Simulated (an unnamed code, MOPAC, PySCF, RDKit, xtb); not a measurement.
Noncovalent pair: C2H2 (SMILES C#C) (first 4 atoms) with C2H2 (SMILES C#C); geometry from B3LYP-D3(BJ)/def2-TZVP, rigid monomers moved along the line of their centres of mass till C2···H7 is 3.13 Å.
(charge 0, multiplicity 1):
```xyz
8

C      0.73750    -0.13074    -0.66725
C     -0.43466     0.09780    -0.75003
H      1.77856    -0.33369    -0.59543
H     -1.47549     0.30065    -0.82533
C     -0.13813     0.01409     3.42186
C     -0.22311     0.02264     4.61632
H     -0.06276     0.00637     2.35935
H     -0.29845     0.02992     5.67619
```

Monomers are frozen at their geometry in the pair; levels with a basis set take the counterpoise correction.

Correlated levels freeze the cores. CBS: X⁻³ extrapolation of the correlation energy, Hartree–Fock from the larger set. Rows in 6-31G* carry no dispersion term and start afresh at each structure (6-31G* with six Cartesian d functions). The state reached by PM3, PM7 isn't checked; PM7 holds dispersion and hydrogen-bond terms.

Programs: the unnamed code with Gaussian orbitals; MOPAC for PM3, PM7 (differences of heats of formation); PySCF for 6-31G* rows, the dispersion terms; RDKit for the force fields; xtb for the GFN methods. Values without a source in brackets are computed.

| level | interaction energy (kJ/mol) |
|---|---|
| MMFF94 | -1.7 |
| PM3 | -1.8 |
| PM7 | -2.6 |
| GFN2-xTB | -4.7 |
| r2SCAN-D4/def2-TZVPPD | -5.1 |
| B3LYP/6-31G* | ? |
| PBE0-D4/def2-TZVPPD | ? |
| wB97M-V/def2-TZVPPD | -5.1 |
| MP2/CBS(aug-cc-pVDZ, aug-cc-pVTZ) + ΔCCSD(T)/aug-cc-pVDZ | -5.2 |

**Question.** Some entries are withheld; supply them.

**Answer.** 
- B3LYP/6-31G*, interaction energy (kJ/mol): -3.8
- PBE0-D4/def2-TZVPPD, interaction energy (kJ/mol): -6.0
